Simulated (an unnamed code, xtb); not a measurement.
**Loss of CH4: BH(CH3)(SH) → HBS + CH4**

Species: BH(CH3)(SH), singlet; HBS (hydrogen boron sulfide) `B=S`, singlet; CH4 (methane) `C`, singlet. 

Shapes, held fixed at every level: PBE0-D4/def2-TZVP. Flexible molecules stand in one conformer, not always the lowest. Programs: unnamed code, xtb 6.7.1, xtb 6.7.1 later snapshot. The zero-point and thermal change to 298 K, harmonic and unscaled (PBE0-D4/def2-TZVP), is -0.1 kJ/mol.

| level | kind | ΔH(298 K) (kJ/mol) | less CCSD(T)/CBS estimate | core time (sum over the molecules) |
| --- | --- | --- | --- | --- |
| GFN0-xTB | semi-empirical | -42.0 | -93.5 | – |
| HF/def2-SVP | Hartree–Fock | +48.5 | -3.0 | – |
| SPW92/def2-TZVPP | LDA | +98.1 | +46.6 | 3.1 s |
| PBE-D4/def2-TZVPP | GGA | +66.7 | +15.2 | 6.2 s |
| wB97M-V/def2-TZVPP | range-separated hybrid | +61.5 | +10.0 | 22 s |
| wB97X-V/def2-TZVPP | range-separated hybrid | +70.3 | +18.8 | 18 s |
| B2PLYP/def2-TZVPP | double hybrid | +45.5 | -6.0 | 9.3 s |
| CCSD(T)/def2-TZVPP | coupled cluster or CI | +48.9 | -2.6 | 50 s |
| CCSD(T)/CBS estimate | coupled cluster or CI | +51.5 | 0.0 | 93 s |

The highest level, CCSD(T)/CBS estimate, gives ΔH(298 K) = +51.5 kJ/mol; the levels span -42.0 to +98.1. They disagree on the sign: 8 of 9 are positive. GFN0-xTB strays far from the other rows. The column of differences is taken from that level and isn't an error. No measured value is set beside it here. The CBS estimate extrapolates MP2 from def2-TZVPP and def2-QZVPP and adds CCSD(T) − MP2 in the triple-zeta set, cores frozen. Core time is wall time times threads, on shared x86 and Arm servers, and rough.

Run times on various AMD EPYC and Arm Neoverse processors (where recorded), for example: PBE0-D4/def2-TZVP vibrational analysis in the unnamed code (3 runs, 3 to 8 atoms), 1.7 to 62 s each on 2 threads. Some hosts were shared with other jobs. The unnamed code was a development build.
